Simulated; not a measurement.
The input, for the program:

```yaml
crystal:
  periodic: [false, false, false]
  atoms:
    - {symbol: Al, position_ang: [0.300000, 0.300000, 2.582200]}
    - {symbol: As, position_ang: [0.000000, 0.000000, 2.582200]}
basis:
  gaussian: {orbitals: cc-pVDZ, point_charges: [{charge: -0.50, position_ang: [3.903, -0.290, -0.699]}]}
total_charge: 1
magnetization: {spin_polarized: true, initial_magnetization: 5}
hamiltonian: {xc: hf}
accuracy: high
output: {forces: true, orbitals: {seedname: orbitals}}
```

```sh
$ dft run in.yaml --threads 1 --pin off --events-out ev --progress --plain --max-ram 2393MiB
```

(1) How does this run end?

Results:

(1) Converged. The input was made wrong on purpose (atoms on top of each other), so the run isn't a sound calculation of what was asked.
```
808 factors; integrals over basis functions are off by at most 4.5e-9 eV
mean field evaluation 1: about -65748.0824 eV, gradient 6.2e1 eV
mean field evaluation 2: about -65750.1082 eV, gradient 6.2e1 eV
mean field evaluation 4: about -65758.4567 eV, gradient 1.1e0 eV
mean field evaluation 8: about -65758.4694 eV, gradient 3.4e-3 eV
mean field evaluation 16: about -65758.4695 eV, gradient 2.5e-8 eV
mean field evaluation 32: about -65758.4529 eV, gradient 2.4e-1 eV
mean field evaluation 64: about -65758.4173 eV, gradient 7.3e-1 eV
mean field evaluation 96: about -65755.6642 eV, gradient 6.8e0 eV
mean field evaluation 128: about -65758.3222 eV, gradient 6.1e-1 eV
mean field evaluation 160: about -65758.4679 eV, gradient 7.2e-2 eV
mean field evaluation 192: about -65758.4488 eV, gradient 1.0e-1 eV
mean field evaluation 224: about -65757.8795 eV, gradient 5.2e-1 eV
mean field evaluation 256: about -65758.4695 eV, gradient 6.6e-4 eV
mean field -65758.46948786 eV, -2416.5791809875 hartree, gradient 4.2e-8 eV, S^2 8.757872; 3 other end points of the search recorded, 0 dependent functions left out
the calculation of the forces begins
reference -65758.46948786 eV, -2416.5791809875 hartree; 25, 20 occupied and 20, 25 virtual orbitals, 808 factors
Total energy: -65758.46948786 eV, -2416.5791809875 hartree
Atom 0 at     0.300000     0.300000     2.582200 Å, force  7195.492605  7195.522902     0.023709 eV/Å
Atom 1 at     0.000000     0.000000     2.582200 Å, force -7195.247788 -7195.538763    -0.227701 eV/Å
Dipole moment:     0.210477     0.173949    -0.028585 e Å
```

The run behind this (2 atoms in its input) took 5.5 s of wall time on one thread of Arm Neoverse V2. The host was shared, so the time is rough. The program was a development build.
